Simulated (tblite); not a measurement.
# IPEA1-xTB run of AlBNH5 (SMILES B[NH][AlH2])

Aim: the energy difference between two shapes of AlBNH5 at IPEA1-xTB, from 2 runs. Input form: a Python script.

The results are computed with tblite 0.8.0.

6 further runs of the same task are left out: 2 that didn't finish, 4 set aside as unsound or not needed.

### 1 The structure to begin with

The species is AlBNH5 (8 atoms), meant as a singlet with charge 0. SMILES: `B[NH][AlH2]`. The shape comes from a force field and isn't a relaxed structure.

Bond lengths: B1–N2 1.480 Å, N2–Al3 1.896 Å, B1–H4 1.130 Å, B1–H5 1.225 Å, N2–H6 1.044 Å, Al3–H7 1.629 Å, Al3–H8 1.546 Å. Angles: B1–N2–Al3 105.0°, B1–N2–H6 108.6°, Al3–N2–H6 108.0°, N2–B1–H4 122.1°, N2–B1–H5 120.6°, N2–Al3–H7 118.4°, N2–Al3–H8 120.5°, H4–B1–H5 115.7°, H7–Al3–H8 114.2°.

### 2 Energy and one-electron properties at IPEA1-xTB

xtb_job.py reads:

```python
import json
import numpy as np
from tblite.interface import Calculator

symbols = ["B", "N", "Al", "H", "H", "H", "H", "H"]
numbers = np.array([5, 7, 13, 1, 1, 1, 1, 1])
positions = np.array([  # bohr
    [-1.285770, 1.484380, -1.326210],
    [0.347332, 1.518206, 0.944107],
    [1.791649, -1.758012, 1.093396],
    [-2.994460, 0.212783, -1.477388],
    [-1.147064, 3.171905, -2.904320],
    [-0.792929, 1.754989, 2.536957],
    [4.088422, -2.433778, -0.841873],
    [0.167052, -4.058565, 1.870073],
])

calc = Calculator("IPEA1-xTB", numbers, positions, charge=0, uhf=0)
calc.set("verbosity", 0)
calc.add("bond-orders")
calc.add("molecular-multipoles")
res = calc.singlepoint()

thr = 0.1
print(f"total energy: {res.get('energy') * 2625.4996:.8f} kJ/mol")
eps = np.atleast_2d(res.get("orbital-energies")) * 27.211386
occ = np.atleast_2d(res.get("orbital-occupations"))
filled = occ.sum(axis=0) if eps.shape[0] == 1 else occ[0]
homo = np.nonzero(filled > 0.5)[0].max()
print("  MO   occupation   energy/eV")
for i in range(max(0, homo - 4), min(eps.shape[1], homo + 5)):
    print(f"{i + 1:4d} {filled[i]:10.4f} {eps[0, i]:12.4f}")
mu = res.get("dipole") * 2.541746
print(f"|mu|: {np.linalg.norm(mu):.4f} D, components " + " ".join(f"{c:.4f}" for c in mu))
q = res.get("charges")
print("atom     charge    atomic energy/Eh")
for i, (s, e) in enumerate(zip(symbols, res.get("energies"))):
    print(f"{s:<2}{i + 1:<3} {q[i]:9.4f} {e:14.6f}")
bo = res.get("bond-orders")
bo = bo[..., 0] if bo.ndim == 3 else bo
print("Wiberg-Mayer bond orders above {}:".format(thr))
for i in range(len(symbols)):
    for k in range(i):
        if bo[i, k] > thr:
            print(f"  {symbols[k]}{k + 1}-{symbols[i]}{i + 1}  {bo[i, k]:.3f}")
print("traceless quadrupole (xx xy yy xz yz zz, e bohr^2):", np.round(res.get("quadrupole"), 4))
out = {k: np.asarray(res.get(k)).tolist() for k in ("energy", "gradient", "charges", "dipole", "orbital-energies", "orbital-occupations", "bond-orders", "energies", "quadrupole")}
out.update(symbols=symbols, positions=(positions * 0.529177210903).tolist())
json.dump(out, open("results.json", "w"))
```

Run with:

```console
$ python xtb_job.py
```

What it wrote:

```text
total energy: -24942.36631600 kJ/mol
  MO   occupation   energy/eV
   4     2.0000     -15.5401
   5     2.0000     -14.4395
   6     2.0000     -13.6875
   7     2.0000     -12.6165
   8     2.0000     -11.2928
   9     0.0000      -7.5327
  10     0.0000      -6.5619
  11     0.0000      -5.7489
  12     0.0000      -4.3585
|mu|: 3.3982 D, components -0.0242 -1.1818 3.1860
atom     charge    atomic energy/Eh
B 1      0.0092      -1.685615
N 2     -0.3360      -3.745034
Al3      0.3559      -1.375742
H 4     -0.0223      -0.552278
H 5     -0.0280      -0.552390
H 6      0.1950      -0.518432
H 7     -0.0922      -0.536977
H 8     -0.0815      -0.533578
Wiberg-Mayer bond orders above 0.1:
  B1-N2  1.262
  B1-Al3  0.172
  N2-Al3  0.933
  B1-H4  0.962
  B1-H5  0.967
  N2-H6  0.887
  Al3-H7  0.900
  Al3-H8  0.911
traceless quadrupole (xx xy yy xz yz zz, e bohr^2): [-0.017  -0.6367 -6.1936  1.1974  1.1328  6.2105]
```

It took 0.12 s on 1 thread of Arm Neoverse V2, shared host.

Atomic charges (e):

| atom | Mulliken |
| --- | --- |
| B1 | +0.009 |
| N2 | -0.336 |
| Al3 | +0.356 |
| H4 | -0.022 |
| H5 | -0.028 |
| H6 | +0.195 |
| H7 | -0.092 |
| H8 | -0.081 |

### 3 The distorted shape at the same level

run.py reads:

```python
"""IPEA1-xTB solvation energies"""
import json
import numpy as np
from tblite.interface import Calculator

symbols = ["B", "N", "Al", "H", "H", "H", "H", "H"]
numbers = np.array([5, 7, 13, 1, 1, 1, 1, 1])
positions = np.array([  # bohr
    [-1.554969, 1.171014, -1.444939],
    [0.412414, 1.548634, 1.092600],
    [1.861804, -1.790429, 0.855241],
    [-3.001490, 0.473930, -1.413043],
    [-1.656060, 2.955025, -2.625056],
    [-0.475302, 1.824746, 2.793673],
    [4.345221, -2.492403, -0.819387],
    [0.189785, -4.057537, 2.074668],
])

def energy(solvent=None):
    calc = Calculator("IPEA1-xTB", numbers, positions, charge=0, uhf=0)
    calc.set("verbosity", 0)
    if solvent:
        calc.add("gbsa-solvation", solvent)
    return calc.singlepoint()

sp = energy()
solvents = ["acetonitrile", "dmso", "cs2", "water"]
runs = [energy(s) for s in solvents]
print(f"gas phase: E = {sp.get('energy'):.8f} Eh, dipole {np.linalg.norm(sp.get('dipole')) * 2.541746:.3f} D")
print("solvent          dG(solv)/kcal/mol   dipole/D")
for s, x in zip(solvents, runs):
    print(f"{s:<14} {(x.get('energy') - sp.get('energy')) * 627.5095:12.4f} {np.linalg.norm(x.get('dipole')) * 2.541746:12.3f}")
out = {k: np.asarray(sp.get(k)).tolist() for k in ("energy", "gradient", "charges", "dipole", "orbital-energies", "orbital-occupations")}
out.update(symbols=symbols, positions=(positions * 0.529177210903).tolist(), state_energies=[float(x.get("energy")) for x in runs], state_dipoles=[float(np.linalg.norm(x.get("dipole"))) for x in runs])
json.dump(out, open("results.json", "w"))
```

Run with:

```console
$ python run.py
```

What it wrote:

```text
gas phase: E = -9.30269106 Eh, dipole 1.689 D
solvent          dG(solv)/kcal/mol   dipole/D
acetonitrile        -6.7025        1.762
dmso                -6.7122        1.762
cs2                 -1.2378        1.764
water               -3.1174        1.749
```

It took 0.12 s on 1 thread of Arm Neoverse V2, shared host.

Atomic charges (e):

| atom | Mulliken |
| --- | --- |
| B1 | +0.019 |
| N2 | -0.351 |
| Al3 | +0.325 |
| H4 | +0.009 |
| H5 | -0.009 |
| H6 | +0.188 |
| H7 | -0.084 |
| H8 | -0.099 |

### 4 Results

Level: IPEA1-xTB.

| quantity | value |
| --- | --- |
| first shape: total energy | -9.50005 Eh |
| first shape: dipole moment | 3.40 D |
| first shape: HOMO energy | -11.29 eV |
| first shape: LUMO energy | -7.53 eV |
| first shape: HOMO–LUMO gap | 3.76 eV |
| first shape: largest force on an atom | 3.566 eV/Å |
| distorted shape: total energy | -9.30269 Eh |
| distorted shape: dipole moment | 1.69 D |
| distorted shape: HOMO energy | -11.36 eV |
| distorted shape: LUMO energy | -8.90 eV |
| distorted shape: HOMO–LUMO gap | 2.47 eV |
| distorted shape: largest force on an atom | 35.407 eV/Å |
| energy change with the atoms displaced | 5.370 eV |

With the atoms displaced the energy rises by 5.37 eV (124 kcal/mol). The first shape isn't relaxed at this level, so the change isn't measured from a minimum. The largest force (first shape) is 3.57 eV/Å: the shape isn't a stationary point for this species at this level. Mulliken charges (first shape) run from -0.34 on N2 to +0.36 on Al3. Mulliken charges (distorted shape) run from -0.35 on N2 to +0.33 on Al3.
